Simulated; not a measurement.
in.yaml

```yaml
crystal:
  periodic: [false, false, false]
  atoms:
    - {symbol: N, position_ang: [-0.767330, 0.007230, 0.007201]}
    - {symbol: C, position_ang: [0.635942, -0.005992, -0.005968]}
    - {symbol: H, position_ang: [1.018747, -1.037854, -0.004565]}
    - {symbol: H, position_ang: [1.041604, 0.508718, 0.878222]}
    - {symbol: H, position_ang: [1.024810, 0.500066, -0.902610]}
basis:
  gaussian: {orbitals: cc-pVDZ}
magnetization: {spin_polarized: false, initial_magnetization: 4}
correlation: {method: bccd, electrons: valence}
output: {forces: true}
```

```sh
$ dft run in.yaml --threads 1 --pin off --events-out ev --progress --plain --max-ram 2393MiB
```

Log:

```
396 factors; integrals over basis functions are off by at most 9.2e-4 eV
mean field evaluation 1: about -2545.6932 eV, gradient 2.0e1 eV
mean field evaluation 2: about -2545.6970 eV, gradient 2.0e1 eV
mean field evaluation 4: about -2547.9277 eV, gradient 6.7e0 eV
mean field evaluation 8: about -2548.1932 eV, gradient 2.4e-1 eV
mean field evaluation 16: about -2548.1582 eV, gradient 1.7e0 eV
mean field evaluation 32: about -2546.0102 eV, gradient 2.4e0 eV
mean field evaluation 64: about -2546.1350 eV, gradient 1.1e0 eV
mean field evaluation 96: about -2545.4238 eV, gradient 4.4e0 eV
mean field evaluation 128: about -2546.7720 eV, gradient 4.4e0 eV
mean field evaluation 160: about -2547.0045 eV, gradient 1.5e0 eV
...
a density is far from that of the atoms, so the factors are made again for it
425 factors; integrals over basis functions are off by at most 8.0e-4 eV
...
mean field -2548.19434188 eV, -93.6444148360 hartree, gradient 1.3e-6 eV, S^2 6.000000; 8 other end points of the search recorded, 0 dependent functions left out
...
determinant -2548.19434188 eV, -93.6444148360 hartree, with singles and doubles -2555.63625263 eV, -93.9179000115 hartree
determinant -2546.67954128 eV, -93.5887469407 hartree, with singles and doubles -2554.06416205 eV, -93.8601267486 hartree
determinant -2546.12629536 eV, -93.5684155280 hartree, with singles and doubles -2553.73907247 eV, -93.8481799268 hartree
determinant -2544.92727182 eV, -93.5243522257 hartree, with singles and doubles -2552.83001284 eV, -93.8147726015 hartree
2 core orbitals not correlated: weight in the atoms' cores, before any rotation towards them, 1.000 or more for the frozen orbitals, at most 0.000 for the correlated occupied ones
reference -2548.19434188 eV, -93.6444148360 hartree; 8, 4 occupied and 33, 37 virtual orbitals, 425 factors
second order -6.30255588 eV of doubles, -0.12762872 eV of singles
...
cycle   7  -7.42122569 eV  change   -7.6e-5 eV  update   2.4e-4
cycle   8  -7.42127545 eV  change   -5.0e-5 eV  update   1.1e-4
cycle   9  -7.42127034 eV  change    5.1e-6 eV  update   5.3e-5
cycle  10  -7.42124946 eV  change    2.1e-5 eV  update   2.2e-5
cycle  11  -7.42124472 eV  change    4.7e-6 eV  update   7.4e-6
cycle  12  -7.42124340 eV  change    1.3e-6 eV  update   3.5e-6
cycle  13  -7.42124340 eV  change   -7.0e-9 eV  update   1.8e-6
cycle  14  -7.42124300 eV  change    4.0e-7 eV  update   8.0e-7
cycle  15  -7.42124299 eV  change    7.1e-9 eV  update   2.4e-7
the calculation of the forces begins
mean field evaluation 800: about -2548.1943 eV, gradient 1.3e-6 eV
Total energy: -2555.61558487 eV, -93.9171404857 hartree
Atom 0 at    -0.767330     0.007230     0.007201 Å, force    -1.719345     0.016199     0.016135 eV/Å
Atom 1 at     0.635942    -0.005992    -0.005968 Å, force     2.580082    -0.024315    -0.024213 eV/Å
Atom 2 at     1.018747    -1.037854    -0.004565 Å, force    -0.307384    -2.180504     0.013492 eV/Å
Atom 3 at     1.041604     0.508718     0.878222 Å, force    -0.258846     1.103496     1.888009 eV/Å
Atom 4 at     1.024810     0.500066    -0.902610 Å, force    -0.294507     1.085124    -1.893424 eV/Å
Dipole moment:    -0.683071     0.006437     0.006410 e Å
```

Forces (eV/Å):
```
N   -1.719  0.016  0.016
C    2.580 -0.024 -0.024
H   -0.307 -2.181  0.013
H   -0.259  1.103  1.888
H   -0.295  1.085 -1.893
```

Ran on 1 thread of Intel Xeon, shared host: 9 s wall, 0.19 GiB peak host memory.
